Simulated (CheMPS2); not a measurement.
# A workflow on CH4N (methyl amino radical)

Wanted: a series of 12 runs (DMRG/STO-6G) of CH4N. The setting varied is the bond dimension. 

The results are computed with CheMPS2 1.8.12.

2 further runs of the same task are left out: 2 set aside as unsound or not needed.

### 1 The molecule

CH4N: 6 atoms, total charge 0, spin state doublet. As SMILES, `C[NH]`. The coordinates come from a PBE0-D4/def2-TZVP relaxation.

Bond lengths: C1–N2 1.430 Å, C1–H3 1.101 Å, C1–H4 1.091 Å, C1–H5 1.101 Å, N2–H6 1.025 Å. Angles: C1–N2–H6 106.9°, N2–C1–H3 111.4°, N2–C1–H4 110.8°, N2–C1–H5 111.7°, H3–C1–H4 108.5°, H3–C1–H5 105.6°, H4–C1–H5 108.6°.

### 2 The energy at DMRG/STO-6G (ground state) (run 2)

The input, prepare.py:

```python
import numpy as np
from pyscf import ao2mo, gto, lo, mcscf, scf
from pyscf.tools import fcidump

geom = [
    ("C", (-0.068100, -0.273300, -0.237300)),
    ("N", (-0.284200, 0.423100, 0.992400)),
    ("H", (-0.267300, 0.373500, -1.106000)),
    ("H", (-0.712900, -1.151300, -0.303700)),
    ("H", (0.978900, -0.597100, -0.342200)),
    ("H", (0.353600, 1.225100, 0.996700)),
]
mol = gto.M(
    atom=geom,
    basis="sto-6g",
    spin=1,
    verbose=3,
)
print("nao                      = %d" % (mol.nao))
mf = scf.ROHF(mol)
mf.conv_tol = 1e-10
mf.max_cycle = 200
mf.kernel()
if not mf.converged:
    mf = mf.newton().run(mf.mo_coeff, mf.mo_occ)
print(f"E(SCF)                   = {mf.e_tot:.10f}")
# split localisation
mo = mf.mo_coeff.copy()
for a, b in ((2, 8), (9, 14)):
    if b - a > 1:
        mo[:, a:b] = lo.PM(mol, mo[:, a:b]).kernel()
mf.mo_coeff = mo
# write the integrals of the correlated orbitals
cas = mcscf.CASCI(mf, 12, 13)
h1, ecore = cas.get_h1eff()
fcidump.from_integrals("FCIDUMP", h1, cas.get_h2eff(), 12, 13, nuc=ecore, ms=1)
```

The input, chemps2.input:

```
FCIDUMP = FCIDUMP
GROUP = 0
MULTIPLICITY = 2
NELECTRONS = 13
IRREP = 0
EXCITATION = 0
SWEEP_STATES = 5, 10, 10
SWEEP_ENERGY_CONV = 1e-04, 1e-04, 1e-06
SWEEP_MAX_SWEEPS = 3, 4, 6
SWEEP_NOISE_PREFAC = 0.05, 0.005, 0.0
SWEEP_DVDSON_RTOL = 3e-05, 3e-05, 3e-06
NOCC = 0
NACT = 12
NVIR = 0
MOLCAS_FIEDLER = TRUE
PRINT_CORR = FALSE
TMP_FOLDER = .
```

Run with:

```console
$ python prepare.py && chemps2 --file=chemps2.input
```

The log of the run:

```text
$ python prepare.py
nao                      = 14
converged SCF energy = -94.3272210703745
E(SCF)                   = -94.3272210704

$ chemps2 --file=chemps2.input

Running chemps2 version 1.8.12 () with the following options:

   FCIDUMP            = FCIDUMP
   GROUP              = c1
   MULTIPLICITY       = 2
   NELECTRONS         = 13
   IRREP              = A
   EXCITATION         = 0
   SWEEP_STATES       = [ 5 ; 10 ; 10 ]
   SWEEP_ENERGY_CONV  = [ 0.0001 ; 0.0001 ; 1e-06 ]
   SWEEP_MAX_SWEEPS   = [ 3 ; 4 ; 6 ]
   SWEEP_NOISE_PREFAC = [ 0.05 ; 0.005 ; 0 ]
   SWEEP_DVDSON_RTOL  = [ 3e-05 ; 3e-05 ; 3e-06 ]
   NOCC               = [ 0 ]
   NACT               = [ 12 ]
   NVIR               = [ 0 ]
   MOLCAS_2RDM        =
   MOLCAS_3RDM        =
   MOLCAS_F4RDM       =
   MOLCAS_FOCK        =
   MOLCAS_FIEDLER     = TRUE
   MOLCAS_MPS         = FALSE
   MOLCAS_STATE_AVG   = FALSE
   PRINT_CORR         = FALSE
   TMP_FOLDER         = .

CheMPS2::Hamiltonian : Reading FCIDUMP file FCIDUMP
CheMPS2::Hamiltonian : Finished reading FCIDUMP file FCIDUMP
   EdmistonRuedenberg::FiedlerGlobal : Cost function at start = 130.711297628389
   EdmistonRuedenberg::FiedlerGlobal : Cost function at end   = 26.0438895051856
   EdmistonRuedenberg::FiedlerGlobal : Reordering = [ 1, 11, 5, 10, 3, 8, 9, 0, 6, 4, 2, 7 ].

   CheMPS2: a spin-adapted implementation of DMRG for ab initio quantum chemistry

   Stats: nIt(DAVIDSON) = 15
Energy at sites (10, 11) is -90.2954962730269
   Stats: nIt(DAVIDSON) = 9
Energy at sites (9, 10) is -90.3444143847195
   Stats: nIt(DAVIDSON) = 15
Energy at sites (8, 9) is -91.0553635311493
   Stats: nIt(DAVIDSON) = 9
Energy at sites (7, 8) is -91.1836462029038
   Stats: nIt(DAVIDSON) = 17
Energy at sites (6, 7) is -91.7113816388603
   Stats: nIt(DAVIDSON) = 12
Energy at sites (5, 6) is -92.0211119162227
   Stats: nIt(DAVIDSON) = 13
Energy at sites (4, 5) is -92.5894201466818
   Stats: nIt(DAVIDSON) = 12
Energy at sites (3, 4) is -92.8396565795848
   Stats: nIt(DAVIDSON) = 22
Energy at sites (2, 3) is -93.6898701308205
   Stats: nIt(DAVIDSON) = 10
Energy at sites (1, 2) is -93.7352886699065
******************************************************************
***  Information on left sweep 0 of instruction 0:
***     Elapsed wall time        = 2.573803 seconds
***     Minimum energy           = -93.7352886699065
***     Maximum discarded weight = 0
******************************************************************
   Stats: nIt(DAVIDSON) = 3
Energy at sites (0, 1) is -93.7351651035848
   Stats: nIt(DAVIDSON) = 6
Energy at sites (1, 2) is -93.7352886702258
   Stats: nIt(DAVIDSON) = 10
Energy at sites (2, 3) is -93.7409471903942
   Stats: nIt(DAVIDSON) = 10
Energy at sites (3, 4) is -93.7293451575492
   Stats: nIt(DAVIDSON) = 13
Energy at sites (4, 5) is -94.0475622700322
   Stats: nIt(DAVIDSON) = 5
Energy at sites (5, 6) is -94.047764967694
   Stats: nIt(DAVIDSON) = 7
Energy at sites (6, 7) is -94.3895290746012
   Stats: nIt(DAVIDSON) = 7
Energy at sites (7, 8) is -94.394579382704
   Stats: nIt(DAVIDSON) = 6
Energy at sites (8, 9) is -94.3959939316633
   Stats: nIt(DAVIDSON) = 6
Energy at sites (9, 10) is -94.3970713708764
******************************************************************
***  Information on right sweep 0 of instruction 0:
***     Elapsed wall time        = 0.329479 seconds
***     Minimum energy           = -94.3970713708764
***     Maximum discarded weight = 0.00930047535871196
***     Energy difference with respect to previous leftright sweep = 94.3970713708764
******************************************************************
[... 10 site updates ...]
******************************************************************
***  Information on left sweep 1 of instruction 0:
***     Elapsed wall time        = 0.112598 seconds
***     Minimum energy           = -94.4226976997667
***     Maximum discarded weight = 0.00117899267490244
******************************************************************
[... 10 site updates ...]
******************************************************************
***  Information on right sweep 1 of instruction 0:
***     Elapsed wall time        = 0.088736 seconds
***     Minimum energy           = -94.4243447747445
***     Maximum discarded weight = 0.00103799488881021
***     Energy difference with respect to previous leftright sweep = 0.0272734038680795
******************************************************************
[... 10 site updates ...]
******************************************************************
***  Information on left sweep 2 of instruction 0:
***     Elapsed wall time        = 0.08803 seconds
***     Minimum energy           = -94.4246676685265
***     Maximum discarded weight = 0.000825987580750908
******************************************************************
[... 10 site updates ...]
******************************************************************
***  Information on right sweep 2 of instruction 0:
***     Elapsed wall time        = 0.086458 seconds
***     Minimum energy           = -94.4246815044827
***     Maximum discarded weight = 0.000823015753242627
***     Energy difference with respect to previous leftright sweep = 3.34224599924937e-05
******************************************************************
***  Information on completed instruction 0:
***     The reduced virtual dimension DSU(2)               = 5
***     The total number of reduced MPS variables          = 144
***     Minimum energy encountered during all instructions = -94.4246815044827
***     Minimum energy encountered during the last sweep   = -94.4246815044827
***     Maximum discarded weight during the last sweep     = 0.000823015753242627
******************************************************************
[... 10 site updates ...]
******************************************************************
***  Information on left sweep 0 of instruction 1:
***     Elapsed wall time        = 0.131335 seconds
***     Minimum energy           = -94.4301028448258
***     Maximum discarded weight = 1.48442966479167e-05
******************************************************************
[... 10 site updates ...]
******************************************************************
***  Information on right sweep 0 of instruction 1:
***     Elapsed wall time        = 0.201953 seconds
***     Minimum energy           = -94.4320798003662
***     Maximum discarded weight = 0.000155064408479376
***     Energy difference with respect to previous leftright sweep = 0.00770160316169211
******************************************************************
[... 10 site updates ...]
******************************************************************
***  Information on left sweep 1 of instruction 1:
***     Elapsed wall time        = 0.213244 seconds
***     Minimum energy           = -94.4330309938505
***     Maximum discarded weight = 0.000242184763959756
******************************************************************
[... 10 site updates ...]
******************************************************************
***  Information on right sweep 1 of instruction 1:
***     Elapsed wall time        = 0.212874 seconds
***     Minimum energy           = -94.4330309938665
***     Maximum discarded weight = 0.000242185111419689
***     Energy difference with respect to previous leftright sweep = 0.000720377130363659
******************************************************************
[... 10 site updates ...]
******************************************************************
***  Information on left sweep 2 of instruction 1:
***     Elapsed wall time        = 0.217076 seconds
***     Minimum energy           = -94.4331816342036
***     Maximum discarded weight = 0.000206041024605955
******************************************************************
[... 10 site updates ...]
******************************************************************
***  Information on right sweep 2 of instruction 1:
***     Elapsed wall time        = 0.207947 seconds
***     Minimum energy           = -94.433393095292
***     Maximum discarded weight = 0.00020601331181124
***     Energy difference with respect to previous leftright sweep = 0.000592917795472658
******************************************************************
[... 10 site updates ...]
******************************************************************
***  Information on left sweep 3 of instruction 1:
***     Elapsed wall time        = 0.221919 seconds
***     Minimum energy           = -94.4355412210862
***     Maximum discarded weight = 0.000199704940474303
******************************************************************
[... 10 site updates ...]
******************************************************************
***  Information on right sweep 3 of instruction 1:
***     Elapsed wall time        = 0.213604 seconds
***     Minimum energy           = -94.4360676072368
***     Maximum discarded weight = 0.000213169801297095
***     Energy difference with respect to previous leftright sweep = 0.00267451194476109
******************************************************************
***  Information on completed instruction 1:
***     The reduced virtual dimension DSU(2)               = 10
***     The total number of reduced MPS variables          = 494
***     Minimum energy encountered during all instructions = -94.4360676072368
***     Minimum energy encountered during the last sweep   = -94.4360676072368
***     Maximum discarded weight during the last sweep     = 0.000213169801297095
******************************************************************
[... 10 site updates ...]
******************************************************************
***  Information on left sweep 0 of instruction 2:
***     Elapsed wall time        = 0.282299 seconds
***     Minimum energy           = -94.4363533069195
***     Maximum discarded weight = 0.000225786267557324
******************************************************************
[... 10 site updates ...]
******************************************************************
***  Information on right sweep 0 of instruction 2:
***     Elapsed wall time        = 0.277049 seconds
***     Minimum energy           = -94.4363459093585
***     Maximum discarded weight = 0.000214696831276181
***     Energy difference with respect to previous leftright sweep = 5.66335901623916e-05
******************************************************************
[... 10 site updates ...]
******************************************************************
***  Information on left sweep 1 of instruction 2:
***     Elapsed wall time        = 0.286719 seconds
***     Minimum energy           = -94.4363513143687
***     Maximum discarded weight = 0.000215251552999709
******************************************************************
[... 10 site updates ...]
******************************************************************
***  Information on right sweep 1 of instruction 2:
***     Elapsed wall time        = 0.275852 seconds
***     Minimum energy           = -94.4363434141405
***     Maximum discarded weight = 0.000208131792317805
***     Energy difference with respect to previous leftright sweep = 7.10203664766595e-07
******************************************************************
***  Information on completed instruction 2:
***     The reduced virtual dimension DSU(2)               = 10
***     The total number of reduced MPS variables          = 494
***     Minimum energy encountered during all instructions = -94.4363533069195
***     Minimum energy encountered during the last sweep   = -94.4363434141405
***     Maximum discarded weight during the last sweep     = 0.000208131792317805
******************************************************************
```

It took 7.2 s on 1 thread of Arm Neoverse V2, shared host; peak memory 0.12 GiB.

(Part 1 of 4 ends here.)
